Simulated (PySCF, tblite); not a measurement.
# formic acid and dimethyl ether

A gas-phase complex of formic acid and dimethyl ether; neutral, singlet. The structure comes from a short search (6 tight-binding starts) and was relaxed by PBE0-D3(BJ)/def2-SVPD; another way of binding may lie lower. No frequency run checks that it is a minimum.

Parts: 1 = formic acid (O=CO), atoms 1–5; 2 = dimethyl ether (COC), atoms 6–14.

Coordinates in Å:
```
O1      1.352    0.121   -0.175
C2      0.125    0.046   -0.647
O3     -0.435    0.898   -1.290
H4      1.754    1.000   -0.435
H5     -0.347   -0.920   -0.376
C6      2.331    2.491   -2.343
O7      2.313    2.471   -0.932
C8      1.497    3.481   -0.380
H9      2.996    1.685   -2.675
H10     2.721    3.456   -2.707
H11     1.319    2.325   -2.746
H12     1.859    4.476   -0.685
H13     0.450    3.352   -0.701
H14     1.559    3.394    0.711
```

```tsv
contact	kind (by geometry)	distance (Å)	angle (°)
H4···O7	hydrogen bond	1.651	176
```

Interaction energies are complex less parts, with the parts frozen as they stand in it; counterpoise-corrected, in kcal/mol (PySCF).

Problem. How strongly do the parts interact, level by level?

Solution. 
```tsv
level	interaction	superposition error removed
wB97M-D3(BJ)/def2-SVPD	-11.37	-1.48
PBE0-D3(BJ)/def2-SVPD	-11.72	-1.40
```

Problem. What holds them together? Decompose the wB97M-D3(BJ)/def2-SVPD energy: frozen parts, their antisymmetrised product, then relaxation.

Solution. electrostatic -20.7, Pauli repulsion +22.6, orbital relaxation -12.2, dispersion correction -2.6 kcal/mol, which sum to the value before the counterpoise correction; the Pauli term holds the exchange-correlation of the frozen density too. Of the attraction, 58 % is electrostatic, 34 % is orbital relaxation, 7 % is dispersion correction.

The parts were also relaxed and run alone, at the levels used for the complex: shieldings by PBE0/pcSseg-1; core levels by delta-SCF with SCAN, pcX-2 on the ionised atom and pcseg-1 elsewhere, spin-free X2C.

Problem. What does binding change?

Solution. 
```csv
property,alone,in the complex,change
O1–H4 bond (Å),0.970,1.001,+0.031
shielding of H4 (ppm),25.48,19.95,-5.53
shielding of O7 (ppm),333.9,329.4,-4.5
shielding of O1 (ppm),119.2,103.0,-16.2
O1 1s core level (eV),540.76,539.33,-1.43
C2 1s core level (eV),295.67,294.87,-0.80
O7 1s core level (eV),538.54,539.22,+0.68
```

The core-hole state of C2 is spin-contaminated (⟨S²⟩ 0.80 against 0.75 for a pure doublet), so that value and differences from it are less sure.

Density functionals tend to overstate the lengthening and the red shift of so strongly bound an X–H bond.

The 4 runs behind this took 2.7 min in all, one thread each of Intel Xeon Platinum 8488C on a shared host, launched as `OMP_NUM_THREADS=1 python cluster_run.py task.json out`.
